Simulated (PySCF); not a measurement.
Consider trans-1,3-pentadiene, `C=C/C=C/C` (C5H8). Coordinates in Å; atoms count from 1 in this order:
```
C    -2.6181    0.5382    0.2068
C    -1.5208   -0.1354   -0.1676
C    -0.1689    0.1934    0.2490
C     0.9248   -0.4877   -0.1318
C     2.3221   -0.1744    0.2779
H    -3.6135    0.2475   -0.1366
H    -2.5524    1.4049    0.8719
H    -1.6261   -0.9993   -0.8354
H    -0.0546    1.0565    0.9175
H     0.7900   -1.3480   -0.8008
H     2.3647    0.6955    0.9495
H     2.7881   -1.0304    0.7951
H     2.9568    0.0385   -0.5994
```

Computed at ωB97X-D3(BJ)/def2-TZVP // PBE0-D3(BJ)/def2-SVP with PySCF (density fitting, grid level 2). Thermal corrections: PBE0-D3(BJ)/def2-SVP frequencies, unscaled, ideal gas at 298.15 K and 1 bar, quasi-RRHO entropy.

Problem. Rank these of its sites by proton affinity, highest first.
A. C4 (alkene carbon)
B. C1 (alkene carbon)

Solution. B (865 kJ/mol), A (807 kJ/mol).

Problem. For C1 (alkene carbon), what are ΔE (electronic) and ΔG(298 K) of removing the proton again?

Solution. ΔE = 888 and ΔG = 834 kJ/mol, beside ΔH = 865 kJ/mol. The protonated species is `C/C=C/[CH+]C`.

Timing: the PySCF run behind this (13 atoms in its input) took 14 min on one thread of Arm Neoverse V2, with a peak memory of 0.76 GiB. The host was shared with other jobs, which can slow a run.
